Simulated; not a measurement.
Al2CdS4 (I-4, No. 82), treated with BLYP (PAW).

Settings: plane-wave cutoff 520 eV, 10×10×10 k mesh, Fermi–Dirac smearing 0.01 eV, scalar-relativistic PAW data made under PBE.

Computed at the level's own relaxed cell.

What does this level give for the smallest direct gap on the k points sampled, volume per atom, lattice constant a and c axis length?


smallest direct gap on the k points sampled: 2.53 eV
volume per atom: 24.60 Å³/atom
lattice constant a: 5.744 Å
c axis length: 10.442 Å

Note: the volume lies 9 % above that of the published cell; the bulk modulus comes from volumes at which shape and atoms were relaxed.

Spin–orbit coupling is not included.

Computing time: about 40 core-minutes (a rough figure).
